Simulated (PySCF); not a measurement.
Structure problem from calculated spectra and properties.

Formula: C2H2F2OS.

| Item | Value |
| --- | --- |
| Valence photoelectron | vertical ionisation energy: 9.80 eV [ΔSCF PBE0/def2-SVPD] |
| NMR, other nuclei | isotropic shieldings of nuclei other than C and H, by class: 8 (1 O), 285 (2 F), -10 (1 S) ppm [GIAO PBE0/pcSseg-1] |
| Rotational structure | rotational constants A, B, C: 6.686, 1.699, 1.522 GHz [PBE0-D3(BJ)/def2-SVP] |
| Polarisability | 52.0 au [PBE0/def2-SVPD] |
| UV, strongest line | among the 10 lowest singlet transitions: S2 at 5.89 eV (210 nm, f = 0.164) [TDDFT PBE0/def2-SVPD] |
| 13C NMR | chemical shifts (computed TMS as zero) by class: 212.2 (1 C), 116.7 (1 C) ppm [GIAO PBE0/pcSseg-1] |

Gas-phase values; electronic properties from PySCF, density fitting. Levels stand in brackets. The structure is a single PBE0-D3(BJ)/def2-SVP conformer in the gas phase; no vibrational or solvent corrections. NMR classes are plain means over equivalent atoms (diastereotopic ones count apart unless rotation or inversion swaps them), as if these changed places fast.

**Question.** What is the compound? Reason from the data.

**Answer.** Numbering: `[F:1][CH:2]([F:3])[O:4][CH:5]=[S:6]`. Its formula, C2H2F2OS, gives 1 degree of unsaturation: 0 rings and 1 π bond in the structure found. 2 carbons fall into 2 classes; from least to most shielded: thiocarbonyl carbon [C5] (212.2 ppm), CHF2 carbon [C2] (116.7 ppm). The other shieldings belong to: 8 ppm, oxygen bonded to 2 C [O4]; 285 ppm, fluorine of a CF2 group [F1/F3]; -10 ppm, thiocarbonyl sulfur [S6]. The first electron is taken from the HOMO, whose largest Löwdin shares are 0.74 on the thiocarbonyl sulfur and 0.14 on the thiocarbonyl carbon. The optimised geometry has point group C1 and is an asymmetric top. Structure: `FC(F)OC=S`. The assignments are read from this structure; whether some other isomer fits the data as well wasn't checked.

Conformer computed: `[F:1][CH:2]([F:3])[O:4][CH:5]=[S:6]`: F1–C2–O4–C5 -158°, C2–O4–C5–S6 -1°.

Wall times with 8 atoms in the input: PBE0/pcSseg-1 NMR shielding, 7.6 s; PBE0-D3(BJ)/def2-SVP geometry optimisation, 29 s; TDDFT PBE0/def2-SVPD, 33 s. They ran on one thread (processor not recorded). Each time covers all that its run computed.
